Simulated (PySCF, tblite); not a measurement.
# N₂H₄: changes of charge, part 2 of 3

tblite 0.8.0 and PySCF 2.14.0. Atoms count from 0. Earlier steps stand in the parts before.

## Step 10: Optimising the geometry at PBE0-D3(BJ)/def2-SVP

This step treats N2H4+ (doublet), labelled `N[NH2+]` (the label fixes atoms and charge, not where charge and spin sit).

The job: settings as JSON, then the geometry in Å.

```
{"job": {"xc": "PBE0", "basis": "def2-SVP", "d3": "d3bj", "grid": 1, "kind": "geom"}, "charge": 1, "multiplicity": 2}
N      0.383610    -0.533024     0.024370
N     -0.379618     0.535719    -0.053046
H      0.727617    -0.841071     0.928749
H      0.715703    -0.976567    -0.826645
H     -0.713106     0.978273     0.797840
H     -0.721916     0.844745    -0.957846
```

What it wrote:

```text
step   0  E = -111.37728679  max force = 0.018108
step   1  E = -111.37762999  max force = 0.001814
step   2  E = -111.37764514  max force = 0.001002
step   3  E = -111.37768456  max force = 0.000204
step   4  E = -111.37768492  max force = 0.000160
optimisation converged
```

Wall time 3.1 s (1 thread of Arm Neoverse V1, shared host).

Along the way:

| step | energy from step 0 (eV) | largest force component (eV/Å) |
| --- | --- | --- |
| 0 | 0.0000 | 0.9312 |
| 1 | -0.0093 | 0.0933 |
| 2 | -0.0098 | 0.0515 |
| 3 | -0.0108 | 0.0105 |
| 4 | -0.0108 | 0.0082 |

Distances of close pairs at the start and the end, largest changes first:

| bond | before (Å) | after (Å) | change (Å) |
| --- | --- | --- | --- |
| N0–N1 | 1.316 | 1.299 | -0.016 |
| N1–H4 | 1.015 | 1.020 | +0.005 |
| N0–H2 | 1.015 | 1.020 | +0.005 |
| N0–H3 | 1.016 | 1.020 | +0.004 |
| N1–H5 | 1.016 | 1.020 | +0.004 |

The end geometry stands in the next job.

| at the end point | value |
| --- | --- |
| point group (found at 0.08 Å tolerance) | D2h |
| rotational constants (GHz, main isotopes) | 159.7, 29.375, 24.824 |
| ⟨S²⟩ | 0.754 |

## Step 11: Harmonic vibrations (N2H4+ (doublet), N[NH2+]): PBE0-D3(BJ)/def2-SVP

The job: settings as JSON, then the geometry in Å.

```
{"job": {"xc": "PBE0", "basis": "def2-SVP", "d3": "d3bj", "grid": 2, "kind": "hessian"}, "charge": 1, "multiplicity": 2}
N      0.543540    -0.356922     0.011518
N     -0.539350     0.359533    -0.040397
H      0.944236    -0.600728     0.917236
H      0.937090    -0.740253    -0.847844
H     -0.933162     0.742642     0.818966
H     -0.939988     0.603772    -0.946043
```

What it wrote:

```text
coarse grid: 4608 points
cycle   1  E = -111.3611308825  dE =  4.764e-01  |g| = 1.386e-01  |ddm| = 1.610e+00
cycle   2  E = -111.3684134017  dE = -7.283e-03  |g| = 1.005e-01  |ddm| = 2.167e-01
cycle   3  E = -111.3725564039  dE = -4.143e-03  |g| = 2.152e-02  |ddm| = 8.153e-02
cycle   4  E = -111.3727845467  dE = -2.281e-04  |g| = 2.497e-03  |ddm| = 1.918e-02
cycle   5  E = -111.3727911941  dE = -6.647e-06  |g| = 7.442e-04  |ddm| = 3.816e-03
final grid: 43472 points
cycle   6  E = -111.3776862217  dE = -1.190e-05  |g| = 3.456e-03  |ddm| = 6.765e-03
cycle   7  E = -111.3776863974  dE = -1.757e-07  |g| = 3.490e-03  |ddm| = 5.054e-03
cycle   8  E = -111.3776916707  dE = -5.273e-06  |g| = 1.174e-04  |ddm| = 2.433e-03
cycle   9  E = -111.3776916837  dE = -1.301e-08  |g| = 4.456e-05  |ddm| = 1.504e-04
cycle  10  E = -111.3776916858  dE = -2.112e-09  |g| = 1.021e-05  |ddm| = 7.381e-05
cycle  11  E = -111.3776916858  dE = -2.237e-11  |g| = 1.143e-05  |ddm| = 1.553e-05
cycle  12  E = -111.3776916859  dE = -5.429e-11  |g| = 4.022e-07  |ddm| = 7.428e-06
converged SCF energy = -111.3776916859

mode    cm-1
  1     174.2
  2     490.4
  3     577.9
  4    1025.3
  5    1385.8
  6    1481.9
  7    1588.1
  8    1698.7
  9    3529.1
 10    3553.7
 11    3668.6
 12    3684.1
ZPE 136.720  H(298)-E 149.414  G(298)-E 78.034 kJ/mol  S 239.41 J/(mol K)
```

Run time: 16 s. Hardware: 1 thread of Arm Neoverse V1, shared host; peak memory 0.7 GiB.

Zero-point energy 136.72 kJ/mol (xTB gave 125.00).

## Step 12: Single point (N₂H₄): wB97X-D3(BJ)/ma-def2-TZVP

Geometry: PBE0-D3(BJ)/def2-SVP, that of another charge or spin state.

The job: settings as JSON, then the geometry in Å.

```
{"job": {"kind": "sp", "xc": "wB97X", "basis": "ma-def2-TZVP", "d3": "d3bj", "grid": 2}, "charge": 0, "multiplicity": 1}
N      0.543540    -0.356922     0.011518
N     -0.539350     0.359533    -0.040397
H      0.944236    -0.600728     0.917236
H      0.937090    -0.740253    -0.847844
H     -0.933162     0.742642     0.818966
H     -0.939988     0.603772    -0.946043
```

What it wrote:

```text
coarse grid: 4608 points
cycle   1  E = -111.8878750017  dE =  2.638e-01  |g| = 2.836e-01  |ddm| = 1.704e+00
cycle   2  E = -111.8975960230  dE = -9.721e-03  |g| = 2.315e-01  |ddm| = 4.238e-01
cycle   3  E = -111.9076813168  dE = -1.009e-02  |g| = 2.685e-02  |ddm| = 1.451e-01
cycle   4  E = -111.9079109327  dE = -2.296e-04  |g| = 5.333e-03  |ddm| = 5.101e-02
cycle   5  E = -111.9079292592  dE = -1.833e-05  |g| = 1.327e-03  |ddm| = 2.116e-02
cycle   6  E = -111.9079309464  dE = -1.687e-06  |g| = 3.289e-04  |ddm| = 8.460e-03
final grid: 43472 points
cycle   7  E = -111.8989214276  dE = -1.936e-05  |g| = 1.928e-03  |ddm| = 1.083e-02
cycle   8  E = -111.8989220208  dE = -5.931e-07  |g| = 1.589e-03  |ddm| = 3.444e-03
cycle   9  E = -111.8989224943  dE = -4.735e-07  |g| = 2.084e-04  |ddm| = 8.640e-04
cycle  10  E = -111.8989225255  dE = -3.119e-08  |g| = 6.332e-05  |ddm| = 7.627e-04
cycle  11  E = -111.8989225293  dE = -3.781e-09  |g| = 1.875e-05  |ddm| = 3.054e-04
converged SCF energy = -111.8989225293
```

Run time: 0.96 s. Hardware: 1 thread of Arm Neoverse V1, shared host.

## Step 13: Single point (N2H4+ (doublet), N[NH2+]): wB97X-D3(BJ)/ma-def2-TZVP

Geometry: PBE0-D3(BJ)/def2-SVP.

The job: settings as JSON, then the geometry in Å.

```
{"job": {"kind": "sp", "xc": "wB97X", "basis": "ma-def2-TZVP", "d3": "d3bj", "grid": 2}, "charge": 1, "multiplicity": 2}
N      0.543540    -0.356922     0.011518
N     -0.539350     0.359533    -0.040397
H      0.944236    -0.600728     0.917236
H      0.937090    -0.740253    -0.847844
H     -0.933162     0.742642     0.818966
H     -0.939988     0.603772    -0.946043
```

What it wrote:

```text
final grid: 43472 points
cycle   1  E = -111.6364948107  dE = -3.329e-02  |g| = 2.654e-01  |ddm| = 4.005e-01
cycle   2  E = -111.6484183367  dE = -1.192e-02  |g| = 1.904e-01  |ddm| = 2.030e-01
cycle   3  E = -111.6621693357  dE = -1.375e-02  |g| = 6.464e-03  |ddm| = 9.291e-02
cycle   4  E = -111.6622135461  dE = -4.421e-05  |g| = 1.665e-03  |ddm| = 1.374e-02
cycle   5  E = -111.6622172220  dE = -3.676e-06  |g| = 4.313e-04  |ddm| = 3.731e-03
cycle   6  E = -111.6622174476  dE = -2.256e-07  |g| = 9.488e-05  |ddm| = 7.044e-04
cycle   7  E = -111.6622174604  dE = -1.286e-08  |g| = 1.936e-05  |ddm| = 2.068e-04
cycle   8  E = -111.6622174608  dE = -3.483e-10  |g| = 1.370e-05  |ddm| = 3.580e-05
converged SCF energy = -111.6622174608
```

It took 2.6 s on 1 thread of Arm Neoverse V1, shared host.

## Step 14: Single point (N2H4): wB97X-D3(BJ)/ma-def2-TZVP in N,N-dimethylformamide

Geometry: PBE0-D3(BJ)/def2-SVP.

The job: settings as JSON, then the geometry in Å.

```
{"job": {"kind": "sp", "xc": "wB97X", "basis": "ma-def2-TZVP", "d3": "d3bj", "grid": 2, "solvent": "N,N-dimethylformamide"}, "charge": 0, "multiplicity": 1}
N      0.541370    -0.427655     0.247175
N     -0.539531     0.462981     0.177760
H      0.203706    -1.334289     0.560684
H      1.010997    -0.568330    -0.648480
H     -0.202234     1.407059     0.348773
H     -1.008263     0.464329    -0.729341
```

What it wrote:

```text
final grid: 43472 points
cycle   1  E = -111.9651303224  dE = -1.329e-03  |g| = 1.995e-02  |ddm| = 4.656e-01
cycle   2  E = -111.9652926839  dE = -1.624e-04  |g| = 1.315e-02  |ddm| = 1.572e-01
cycle   3  E = -111.9653380075  dE = -4.532e-05  |g| = 3.998e-03  |ddm| = 4.370e-02
cycle   4  E = -111.9653514544  dE = -1.345e-05  |g| = 1.001e-03  |ddm| = 5.055e-02
cycle   5  E = -111.9653525945  dE = -1.140e-06  |g| = 2.003e-04  |ddm| = 1.341e-02
cycle   6  E = -111.9653526518  dE = -5.733e-08  |g| = 2.895e-05  |ddm| = 1.123e-03
cycle   7  E = -111.9653526529  dE = -1.140e-09  |g| = 6.376e-06  |ddm| = 3.221e-04
converged SCF energy = -111.9653526529
```

Wall time 1.1 s (1 thread of Arm Neoverse V1, shared host).

## Step 15: Single point (N₂H₄+ (doublet), N[NH2+]): wB97X-D3(BJ)/ma-def2-TZVP in N,N-dimethylformamide

Geometry: PBE0-D3(BJ)/def2-SVP.

The job: settings as JSON, then the geometry in Å.

```
{"job": {"kind": "sp", "xc": "wB97X", "basis": "ma-def2-TZVP", "d3": "d3bj", "grid": 2, "solvent": "N,N-dimethylformamide"}, "charge": 1, "multiplicity": 2}
N      0.543540    -0.356922     0.011518
N     -0.539350     0.359533    -0.040397
H      0.944236    -0.600728     0.917236
H      0.937090    -0.740253    -0.847844
H     -0.933162     0.742642     0.818966
H     -0.939988     0.603772    -0.946043
```

What it wrote:

```text
final grid: 43472 points
cycle   1  E = -111.7807977592  dE = -2.332e-04  |g| = 3.626e-03  |ddm| = 3.942e-02
cycle   2  E = -111.7808154365  dE = -1.768e-05  |g| = 1.088e-03  |ddm| = 1.188e-02
cycle   3  E = -111.7808174621  dE = -2.026e-06  |g| = 4.138e-04  |ddm| = 4.920e-03
cycle   4  E = -111.7808175666  dE = -1.046e-07  |g| = 1.039e-04  |ddm| = 7.181e-04
cycle   5  E = -111.7808175760  dE = -9.375e-09  |g| = 2.604e-05  |ddm| = 2.150e-04
converged SCF energy = -111.7808175760
```

Run time: 1.4 s. Hardware: 1 thread of Arm Neoverse V1, shared host.

## Step 16: Changes of charge: wB97X-D3(BJ)/ma-def2-TZVP

This step combines the energies above: geometries from PBE0-D3(BJ)/def2-SVP, zero-point and thermal terms from PBE0-D3(BJ)/def2-SVP.

The job: settings as JSON, then the geometry in Å.

```
{"job": {"kind": "rx", "dirs": [1], "geom": {"xc": "PBE0", "basis": "def2-SVP", "d3": "d3bj", "grid": 1}, "hess": 1, "level": {"xc": "wB97X", "basis": "ma-def2-TZVP", "d3": "d3bj", "solvents": ["N,N-dimethylformamide"]}}, "charge": 0, "multiplicity": 1}
N      0.541370    -0.427655     0.247175
N     -0.539531     0.462981     0.177760
H      0.203706    -1.334289     0.560684
H      1.010997    -0.568330    -0.648480
H     -0.202234     1.407059     0.348773
H     -1.008263     0.464329    -0.729341
```

Output (the driver's rows laid out field by field):

```text
ionisation and electron attachment, wB97X-D3(BJ)/ma-def2-TZVP // PBE0-D3(BJ)/def2-SVP

row 1
  change                  oxidation
  charge                  1
  multiplicity            2
  vertical_ev             10.1075
  vertical_s2             0.755
  formula                 H4N2
  smiles                  N[NH2+]
  kept                    yes
  pieces                  1
  point_group             D2h
  adiabatic_electronic_ev 7.9402
  adiabatic_ev            7.8971
  free_energy_ev          7.8851
  s2                      0.754
  bonds_moved             0 1 1.402 1.299
  spin_on                 1 N 0.53; 0 N 0.53
  charge_moved            1 N 0.287; 0 N 0.287; 3 H 0.119; 5 H 0.119
  vertical_back_ev        6.4411
  relaxation_parent_ev    1.4991
  relaxation_ion_ev       2.1673
  reorganisation_ev       3.6664
  solution                solvent N,N-dimethylformamide, absolute_potential_v 4.9663, solvation_parent_kj -29.77, solvation_ion_kj -311.38
```

It took 44 s on 1 thread of Arm Neoverse V1, shared host.

Energy taken up on oxidation, or given off on reduction (eV; adiabatic with zero-point energy):

| change | product | vertical | adiabatic | free energy | reorganisation | ⟨S²⟩ |
| --- | --- | --- | --- | --- | --- | --- |
| oxidation (multiplicity 2) | N[NH2+] | 10.11 | 7.90 | 7.89 | 3.67 | 0.75 |

On oxidation to multiplicity 2 charge changes most on N1 (+0.29 e), N0 (+0.29 e), H3 (+0.12 e); the spin sits on N1 (0.53), N0 (0.53); the bond N0–N1 goes from 1.402 to 1.299 Å; the absolute potential is 4.97 V in N,N-dimethylformamide.

## Step 17: Single point (N2H4): HF/pcseg-2

Geometry: PBE0-D3(BJ)/def2-SVP.

The job: settings as JSON, then the geometry in Å.

```
{"job": {"kind": "sp", "xc": "HF", "basis": "pcseg-2", "grid": 2}, "charge": 0, "multiplicity": 1}
N      0.541370    -0.427655     0.247175
N     -0.539531     0.462981     0.177760
H      0.203706    -1.334289     0.560684
H      1.010997    -0.568330    -0.648480
H     -0.202234     1.407059     0.348773
H     -1.008263     0.464329    -0.729341
```

What it wrote:

```text
final grid: 43472 points
cycle   1  E = -111.2022096225  dE =  6.053e-02  |g| = 2.903e-01  |ddm| = 1.664e+00
cycle   2  E = -111.2226579044  dE = -2.045e-02  |g| = 6.393e-02  |ddm| = 2.908e-01
cycle   3  E = -111.2237661976  dE = -1.108e-03  |g| = 1.731e-02  |ddm| = 5.518e-02
cycle   4  E = -111.2239074244  dE = -1.412e-04  |g| = 6.172e-03  |ddm| = 2.284e-02
cycle   5  E = -111.2239237721  dE = -1.635e-05  |g| = 2.107e-03  |ddm| = 7.271e-03
cycle   6  E = -111.2239270408  dE = -3.269e-06  |g| = 6.299e-04  |ddm| = 3.700e-03
cycle   7  E = -111.2239274434  dE = -4.026e-07  |g| = 1.116e-04  |ddm| = 1.710e-03
cycle   8  E = -111.2239274540  dE = -1.061e-08  |g| = 1.778e-05  |ddm| = 3.754e-04
cycle   9  E = -111.2239274543  dE = -2.405e-10  |g| = 2.912e-06  |ddm| = 8.883e-05
converged SCF energy = -111.2239274543
```

Wall time 0.32 s (1 thread of Arm Neoverse V1, shared host).

## Step 18: Single point (N2H4+ (doublet)): HF/pcseg-2

Geometry: PBE0-D3(BJ)/def2-SVP, that of another charge or spin state.

The job, as its differences from that of step 17:

```diff
@@ -1,2 +1,2 @@
-{"job": {"kind": "sp", "xc": "HF", "basis": "pcseg-2", "grid": 2}, "charge": 0, "multiplicity": 1}
+{"job": {"kind": "sp", "xc": "HF", "basis": "pcseg-2", "grid": 2}, "charge": 1, "multiplicity": 2}
 N      0.541370    -0.427655     0.247175
```

What it wrote:

```text
final grid: 43472 points
cycle   1  E = -110.8796398013  dE = -3.799e-10  |g| = 1.105e-05  |ddm| = 3.663e-05
converged SCF energy = -110.8796398013
```

Wall time 1.1 s (1 thread of Arm Neoverse V1, shared host).

## Step 19: Single point (N2H4): HF/pcseg-2

Geometry: PBE0-D3(BJ)/def2-SVP, that of another charge or spin state.

The job: settings as JSON, then the geometry in Å.

```
{"job": {"kind": "sp", "xc": "HF", "basis": "pcseg-2", "grid": 2}, "charge": 0, "multiplicity": 1}
N      0.543540    -0.356922     0.011518
N     -0.539350     0.359533    -0.040397
H      0.944236    -0.600728     0.917236
H      0.937090    -0.740253    -0.847844
H     -0.933162     0.742642     0.818966
H     -0.939988     0.603772    -0.946043
```

What it wrote:

```text
final grid: 43472 points
cycle   1  E = -111.1500765667  dE =  3.085e-01  |g| = 2.460e-01  |ddm| = 1.908e+00
cycle   2  E = -111.1648569231  dE = -1.478e-02  |g| = 4.680e-02  |ddm| = 1.978e-01
cycle   3  E = -111.1655788621  dE = -7.219e-04  |g| = 1.451e-02  |ddm| = 5.239e-02
cycle   4  E = -111.1656264519  dE = -4.759e-05  |g| = 4.779e-03  |ddm| = 1.403e-02
cycle   5  E = -111.1656332501  dE = -6.798e-06  |g| = 5.625e-04  |ddm| = 5.428e-03
cycle   6  E = -111.1656336250  dE = -3.749e-07  |g| = 2.232e-04  |ddm| = 2.210e-03
cycle   7  E = -111.1656337269  dE = -1.019e-07  |g| = 8.775e-05  |ddm| = 1.526e-03
cycle   8  E = -111.1656337447  dE = -1.779e-08  |g| = 1.924e-05  |ddm| = 8.668e-04
cycle   9  E = -111.1656337452  dE = -5.451e-10  |g| = 3.598e-06  |ddm| = 1.525e-04
converged SCF energy = -111.1656337452
```

It took 0.31 s on 1 thread of Arm Neoverse V1, shared host.

## Step 20: Single point (N₂H₄+ (doublet), N[NH2+]): HF/pcseg-2

Geometry: PBE0-D3(BJ)/def2-SVP.

The job, as its differences from that of step 19:

```diff
@@ -1,2 +1,2 @@
-{"job": {"kind": "sp", "xc": "HF", "basis": "pcseg-2", "grid": 2}, "charge": 0, "multiplicity": 1}
+{"job": {"kind": "sp", "xc": "HF", "basis": "pcseg-2", "grid": 2}, "charge": 1, "multiplicity": 2}
 N      0.543540    -0.356922     0.011518
```

What it wrote:

```text
final grid: 43472 points
cycle   1  E = -110.9580064253  dE = -5.016e-02  |g| = 1.673e-01  |ddm| = 3.645e-01
cycle   2  E = -110.9671327422  dE = -9.126e-03  |g| = 7.270e-02  |ddm| = 1.190e-01
cycle   3  E = -110.9693738705  dE = -2.241e-03  |g| = 1.480e-02  |ddm| = 4.709e-02
cycle   4  E = -110.9696659393  dE = -2.921e-04  |g| = 4.542e-03  |ddm| = 2.547e-02
cycle   5  E = -110.9696981650  dE = -3.223e-05  |g| = 1.332e-03  |ddm| = 8.085e-03
cycle   6  E = -110.9697009291  dE = -2.764e-06  |g| = 3.779e-04  |ddm| = 1.996e-03
cycle   7  E = -110.9697011415  dE = -2.124e-07  |g| = 8.257e-05  |ddm| = 6.265e-04
cycle   8  E = -110.9697011495  dE = -8.024e-09  |g| = 1.286e-05  |ddm| = 1.499e-04
converged SCF energy = -110.9697011495
```

Wall time 0.36 s (1 thread of Arm Neoverse V1, shared host).

[end of part 2 of 3]
